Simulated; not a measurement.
Input for the program: R-CCSD(T)/def2-SVPD on Si2H6 (SMILES [SiH3][SiH3]) with ghost functions, monomers drawn apart or pushed together.

Input:
```yaml
crystal:
  periodic: [false, false, false]
  atoms:
    - {symbol: Si, position_ang: [0.97290129, -1.16029232, 5.30588282]}
    - {symbol: Si, position_ang: [-0.55571500, 0.61598933, 5.40486012]}
    - {symbol: H, position_ang: [2.26749871, -0.77763128, 5.91865528]}
    - {symbol: H, position_ang: [1.24241629, -1.55218860, 3.89552888]}
    - {symbol: H, position_ang: [0.44175167, -2.35337654, 6.00758884]}
    - {symbol: H, position_ang: [-0.78824017, 0.96619879, 6.82760408]}
    - {symbol: H, position_ang: [-1.84310782, 0.22063395, 4.78912489]}
    - {symbol: H, position_ang: [-0.01388483, 1.79978342, 4.69932369]}
basis:
  gaussian:
    orbitals: def2-SVPD
    ghost_atoms:
      - {symbol: Br, position_ang: [-0.49929743, 0.26644676, -0.20399063]}
      - {symbol: H, position_ang: [0.26136496, -0.57131658, 0.66736226]}
magnetization: {spin_polarized: false}
correlation: {method: ccsd_t, electrons: outside_noble_gas}
scf: {lower_state_search: off}
```

It printed:

```
Functional definition: HF
[...]
these checks for a lower state are left out or cut short: stability, starts, cluster_reference, orbital_swaps, neighbouring_geometries, increment
integrals: 0.32 GiB planned
1244 factors; integrals over basis functions are off by at most 8.8e-4 eV
mean field: 0.39 GiB planned
mean field evaluation 1: about -15813.2388 eV, gradient 1.3e1 eV
mean field evaluation 2: about -15813.2398 eV, gradient 1.3e1 eV
mean field evaluation 4: about -15814.2778 eV, gradient 6.4e-1 eV
mean field evaluation 8: about -15814.2812 eV, gradient 2.5e-2 eV
mean field -15814.28116870 eV, -581.1641136448 hartree, gradient 6.5e-6 eV, S^2 0.000000; 0 other end points of the search recorded, 0 dependent functions left out
10 core orbitals not correlated
reference -15814.28116870 eV, -581.1641136448 hartree; 7, 7 occupied and 128, 128 virtual orbitals, 1244 factors
second order -6.05590198 eV of doubles, -0.00000000 eV of singles
coupled cluster: 0.85 GiB planned
cycle   1  -7.10284975 eV  change    -1.0e0 eV  update   7.5e-2
cycle   2  -7.46723536 eV  change   -3.6e-1 eV  update   2.5e-2
cycle   3  -7.47951540 eV  change   -1.2e-2 eV  update   6.2e-3
cycle   4  -7.47640028 eV  change    3.1e-3 eV  update   2.2e-3
cycle   5  -7.47573168 eV  change    6.7e-4 eV  update   6.1e-4
cycle   6  -7.47566087 eV  change    7.1e-5 eV  update   1.6e-4
cycle   7  -7.47566041 eV  change    4.5e-7 eV  update   4.1e-5
cycle   8  -7.47566961 eV  change   -9.2e-6 eV  update   1.1e-5
perturbative correction -0.18879214 eV, -0.0069379830 hartree
Total energy: -15821.94563044 eV, -581.4457774188 hartree
Checks for a lower state left out: stability, starts, cluster_reference, orbital_swaps, neighbouring_geometries, increment
```

The calculation finished and met its thresholds.

Cost: roughly 12 core-seconds.
